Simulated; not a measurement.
Input file:

```yaml
crystal:
  periodic: [false, false, false]
  atoms:
    - {symbol: Al, position_ang: [0.000000, 0.000000, 0.254132]}
    - {symbol: C, position_ang: [0.000000, 0.000000, -4.379240]}
    - {symbol: H, position_ang: [0.000000, 0.000000, 4.125108]}
basis:
  gaussian: {orbitals: 6-31G}
magnetization: {spin_polarized: false, initial_magnetization: 2}
hamiltonian: {pseudopotentials: {relativity: scalar}}
correlation: {method: fic_mrcisd_q, electrons: outside_noble_gas, active_space: {window: {electrons: 2, orbitals: 6}}}
scf: {lower_state_search: off}
```

```sh
$ dft run in.yaml --threads 1 --pin off --events-out ev --progress --plain --max-ram 2393MiB
```

Output:

```
these checks for a lower state are left out or cut short: stability, starts, cluster_reference, orbital_swaps, neighbouring_geometries, increment
298 factors; integrals over basis functions are off by at most 2.1e-4 eV
mean field evaluation 1: about -7626.7828 eV, gradient 1.3e1 eV
mean field evaluation 2: about -7626.7846 eV, gradient 1.3e1 eV
mean field evaluation 4: about -7628.3652 eV, gradient 7.4e0 eV
mean field evaluation 8: about -7629.2115 eV, gradient 1.9e0 eV
mean field evaluation 16: about -7629.2801 eV, gradient 4.0e-3 eV
mean field -7629.28007964 eV, -280.3708716151 hartree, gradient 4.0e-6 eV, S^2 2.000000; 0 other end points of the search recorded, 0 dependent functions left out
reference -7629.28007964 eV, -280.3708716151 hartree; 11, 9 occupied and 13, 15 virtual orbitals, 298 factors
state -7629.37721076 eV, -280.3744411178 hartree
contracted CI cycle   1: correlation 0.00000000 eV, 0.0000000000 hartree, residual 8.45e0 eV
contracted CI cycle   2: correlation -2.72369370 eV, -0.1000938973 hartree, residual 2.76e0 eV
contracted CI cycle   3: correlation -3.08435488 eV, -0.1133479513 hartree, residual 1.41e0 eV
contracted CI cycle   4: correlation -3.16794219 eV, -0.1164197281 hartree, residual 5.99e-1 eV
contracted CI cycle   5: correlation -3.18499973 eV, -0.1170465813 hartree, residual 2.66e-1 eV
contracted CI cycle   6: correlation -3.18748518 eV, -0.1171379197 hartree, residual 1.05e-1 eV
contracted CI cycle   7: correlation -3.18784395 eV, -0.1171511042 hartree, residual 3.72e-2 eV
contracted CI cycle   8: correlation -3.18788527 eV, -0.1171526230 hartree, residual 1.83e-2 eV
contracted CI cycle   9: correlation -3.18789924 eV, -0.1171531361 hartree, residual 7.99e-3 eV
contracted CI cycle  10: correlation -3.18790227 eV, -0.1171532475 hartree, residual 4.11e-3 eV
contracted CI cycle  11: correlation -3.18790328 eV, -0.1171532846 hartree, residual 2.38e-3 eV
contracted CI cycle  12: correlation -3.18790356 eV, -0.1171532951 hartree, residual 1.32e-3 eV
contracted CI cycle  13: correlation -3.18790364 eV, -0.1171532980 hartree, residual 6.77e-4 eV
contracted CI cycle  14: correlation -3.18790366 eV, -0.1171532985 hartree, residual 2.53e-4 eV
state -7629.37721076 eV, -280.3744411178 hartree; corrected -7633.64848763 eV, -280.5314076476 hartree
WARN: 2 active orbitals are nearly empty or full. The corrections depend on them more than the energy does, and are more stable in an active space without them
Total energy: -7633.64848763 eV, -280.5314076476 hartree
Relativity: scalar
Checks for a lower state left out: stability, starts, cluster_reference, orbital_swaps, neighbouring_geometries, increment
```

Natural occupations: 0.9976 0.9976 0.0024 0.0024 0.0000 0.0000.

Ran on 1 thread of Intel Xeon, shared host: 2.8 s wall, 0.19 GiB peak host memory.
